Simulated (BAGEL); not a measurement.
# HF/3-21G (density fitting with qzvpp-jkfit) run of [SiH3]− (SMILES [SiH3-])

What is the vertical ionisation energy of [SiH3]− at HF/3-21G (density fitting with qzvpp-jkfit)? 

The results are computed with BAGEL 1.2.2.

2 further runs of the same task are left out: 2 that didn't finish.

## 1. The system as given

The species is [SiH3]− (4 atoms), meant as a singlet with charge -1. SMILES: `[SiH3-]`. Geometry: relaxed at PBE0-D4/def2-TZVPD.

Bond lengths: Si1–H2 1.546 Å, Si1–H3 1.546 Å, Si1–H4 1.546 Å. Angles: H2–Si1–H3 94.1°, H2–Si1–H4 94.1°, H3–Si1–H4 94.1°.

## 2. A single-point energy at HF/3-21G (density fitting with qzvpp-jkfit)

Input file input.json:

```json
{ "bagel": [

{
  "title": "molecule",
  "basis": "3-21g",
  "df_basis": "qzvpp-jkfit",
  "angstrom": true,
  "geometry": [
    { "atom": "Si", "xyz": [       0.539700,      -0.050700,      -0.300900 ] },
    { "atom": "H", "xyz": [       0.426600,       0.622300,       1.085900 ] },
    { "atom": "H", "xyz": [      -0.298500,      -1.283700,       0.106800 ] },
    { "atom": "H", "xyz": [      -0.667800,       0.712200,      -0.891800 ] }
  ]
},

{ "title": "hf", "charge": -1 },

{ "title": "print", "file": "orbitals.molden", "orbitals": true }

]}
```

Launch:

```console
$ BAGEL_NUM_THREADS=1 BAGEL input.json > input.out
```

The log of the run:

```text
* using 1 threads per process

  ===============================================================
  ===============================================================

  *** Geometry ***

  { "atom" : "Si", "xyz" : [      1.019885,     -0.095809,     -0.568619 ] },
  { "atom" : "H", "xyz" : [      0.806157,      1.175977,      2.052054 ] },
  { "atom" : "H", "xyz" : [     -0.564083,     -2.425841,      0.201823 ] },
  { "atom" : "H", "xyz" : [     -1.261959,      1.345863,     -1.685258 ] },

  Number of auxiliary basis functions:      182

  Since a DF basis is specified, we compute 2- and 3-index integrals:
    o Being stored without compression. Storage requirement is 0.001 GB

  Number of basis functions:       19
  Number of electrons      :       17

    * METHOD: MOLECULE                             0.03

  *** RHF ***

  === Nuclear Repulsion ===
    15.0809836817

      * DIIS with orbital gradients will be used.

  === RHF iteration (3-21g) ===
      0       -289.06848496          0.01356062           0.00
      1       -289.08308191          0.00255794           0.00
      2       -289.08403822          0.00073497           0.00
      3       -289.08415688          0.00013519           0.00
      4       -289.08416215          0.00002062           0.00
      5       -289.08416223          0.00000098           0.00
      6       -289.08416223          0.00000011           0.00
      7       -289.08416223          0.00000001           0.00
      8       -289.08416223          0.00000000           0.00
    * SCF iteration converged.

    * Permanent dipole moment:
           (    0.160114,    -0.015039,    -0.089423) a.u.

    * METHOD: HF                                   0.04

    * METHOD: PRINT                                0.00

  ===============================================================
```

Run time: 0.2 s. Hardware: 1 thread of Arm Neoverse V1, shared host.

## 3. Doublet neutral SiH3, same level

Input file job.json:

```json
{ "bagel" : [

{
  "title" : "molecule",
  "basis" : "3-21g",
  "df_basis" : "qzvpp-jkfit",
  "angstrom" : true,
  "geometry" : [
    { "atom" : "Si", "xyz" : [    0.539700,   -0.050700,   -0.300900 ] },
    { "atom" : "H", "xyz" : [    0.426600,    0.622300,    1.085900 ] },
    { "atom" : "H", "xyz" : [   -0.298500,   -1.283700,    0.106800 ] },
    { "atom" : "H", "xyz" : [   -0.667800,    0.712200,   -0.891800 ] }
  ]
},
{
  "title" : "uhf",
  "nopen" : 1
},
{
  "title" : "print",
  "file" : "orbitals.molden",
  "orbitals" : true
}

]}
```

Launch:

```console
$ BAGEL_NUM_THREADS=1 BAGEL job.json > job.out
```

The log of the run:

```text
* using 1 threads per process

  ===============================================================
  ===============================================================

  *** Geometry ***

  { "atom" : "Si", "xyz" : [      1.019885,     -0.095809,     -0.568619 ] },
  { "atom" : "H", "xyz" : [      0.806157,      1.175977,      2.052054 ] },
  { "atom" : "H", "xyz" : [     -0.564083,     -2.425841,      0.201823 ] },
  { "atom" : "H", "xyz" : [     -1.261959,      1.345863,     -1.685258 ] },

  Number of auxiliary basis functions:      182

  Since a DF basis is specified, we compute 2- and 3-index integrals:
    o Being stored without compression. Storage requirement is 0.001 GB

  Number of basis functions:       19
  Number of electrons      :       17

    * METHOD: MOLECULE                             0.02

  *** Open-shell HF ***

  === Nuclear Repulsion ===
    15.0809836817

      * DIIS with orbital gradients will be used.

  === UHF iteration (3-21g) ===
      0       -289.04011786          0.02257696           0.00
      1       -289.05450202          0.00734024           0.00
      2       -289.05580118          0.00261924           0.00
      3       -289.05609596          0.00081445           0.00
      4       -289.05617273          0.00024241           0.00
      5       -289.05620777          0.00008622           0.00
      6       -289.05622386          0.00003500           0.00
      7       -289.05622763          0.00000950           0.00
      8       -289.05622785          0.00000198           0.00
      9       -289.05622786          0.00000049           0.00
     10       -289.05622786          0.00000002           0.00
     11       -289.05622786          0.00000001           0.00
     12       -289.05622786          0.00000000           0.00
    * SCF iteration converged.

    * S^2 (UHF) is 0.7536

    * Permanent dipole moment:
           (   -0.534422,     0.050231,     0.297901) a.u.

    * METHOD: UHF                                  0.06

    * METHOD: PRINT                                0.00

  ===============================================================
```

It took 0.22 s on 1 thread of Arm Neoverse V1, shared host.

## 4. What came out

Level: HF/3-21G (density fitting with qzvpp-jkfit).

| quantity | value |
| --- | --- |
| singlet [SiH3]−: total energy | -289.08416 Eh |
| singlet [SiH3]−: HOMO energy | -1.44 eV |
| singlet [SiH3]−: LUMO energy | 10.75 eV |
| singlet [SiH3]−: HOMO–LUMO gap (to an unbound level, set by the basis) | 12.20 eV |
| doublet neutral SiH3: total energy | -289.05623 Eh |
| doublet neutral SiH3: dipole moment | 1.56 D |
| doublet neutral SiH3: ⟨S²⟩ | 0.754 |
| vertical detachment energy (to the doublet neutral) | 0.760 eV |

What this shows: The vertical ionisation energy comes to 0.76 eV (17.5 kcal/mol). The negative HOMO energy of the first species, 1.44 eV, lies 0.68 eV above that difference.
